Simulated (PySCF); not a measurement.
Molecule: SMILES [C@H]1(F)C=C(Cl)C1, C4H4ClF.

Mapped SMILES: `[F:1][C@H:2]1[CH:3]=[C:4]([Cl:5])[CH2:6]1`. Hydrogens are named by the atom that carries them. Ha(C6) is cis to F1 on the ring; Hb(C6) is trans to F1 on the ring.

Spin–spin couplings on one PBE0-D3(BJ)/def2-SVP geometry, PySCF, gas phase, non-relativistic, equivalent pairs averaged (spin–dipole term only in couplings to heteroatoms); isotopes ¹⁹F, ¹³C, ¹H; basis pcJ-1.

How do the couplings (Hz) change with the functional? Times are CPU seconds on shared hosts with different chips, so compare them loosely.

Answers


```
functional  functions  ¹J(F1,C2)  ¹J(C3,H(C3))  ¹J(C2,H(C2))  ¹J(C6,Ha(C6))  ¹J(C6,Hb(C6))  ¹J(C3,C4)  ¹J(C2,C3)  core-s
       LDA        206     -296.4         151.4         135.2          119.2          112.1       47.0       23.7      14
       PBE        206     -308.7         176.2         159.8          141.5          133.8       60.3       34.4      21
       KT2        206     -306.0         188.7         171.7          150.5          141.6       48.0       25.9      22
     B3LYP        206     -280.9         192.8         173.1          154.4          146.9       69.6       42.4      29
      PBE0        206     -274.6         183.1         165.2          146.1          139.3       69.0       41.6      28
     B97-2        206     -267.8         175.8         157.9          139.2          133.0       67.1       40.8      27
 BHandHLYP        206     -236.4         208.2         185.9          166.0          159.1       87.8       55.0      26
 CAM-B3LYP        206     -262.4         190.9         170.5          151.8          144.7       69.7       42.8      32
``` Left out for a near triplet instability: HF/pcJ-1.
